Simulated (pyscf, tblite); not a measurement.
# Routes from O=W(=O)(OH)–OH + H•

Candidate steps break at most two bonds and form at most two. Each was searched with GFN2-xTB (tblite) first. Optimised with ωB97X-D3(BJ)/def2-SVP in PySCF. Energies: ωB97M-D3(BJ)/def2-TZVP, kJ/mol, from the separated reactants, doublet surface; ΔG‡ with ideal gas, 1 atm, RRHO with modes under 100 cm⁻¹ raised to 100, one conformer, R ln 2 for chiral ones without a mode under 150 cm⁻¹.

| products | type | ΔE‡ | ΔE | ΔG‡ 298 K | ΔG‡ 900 K | ν‡ (cm⁻¹) |
|---|---|---|---|---|---|---|
| [O=W(OH)(OH)–OH]• | addition | 34.0 | -165.4 | 71.0 | 138.6 | 757i |
| [O–W(=O)(=O)–OH]• + H₂ | hydrogen abstraction | 82.3 | +68.8 | 102.4 | 160.8 | 843i |

Candidates for which no direct saddle was found, with how the search ended (this doesn't prove that none exists):
- O + O=WH(OH)–OH: search ended without exactly one imaginary mode
- H₂O + O=W(=O)–OH: saddle found joins the same species on both sides
- O=W(=O)=O + OH + H₂: no maximum along the driven path
- OH + O=W(OH)–OH: no maximum along the driven path

Plain bond fissions and candidates not yet searched are not listed, and one of them may be faster. Each barrier is that of the saddle found; lower ones may exist. Open-shell species with a d-block atom are single-reference here; other states, and whether the spin sits on metal or ligand, were not checked. Elements past Kr carry the def2 core potentials, without spin-orbit coupling.
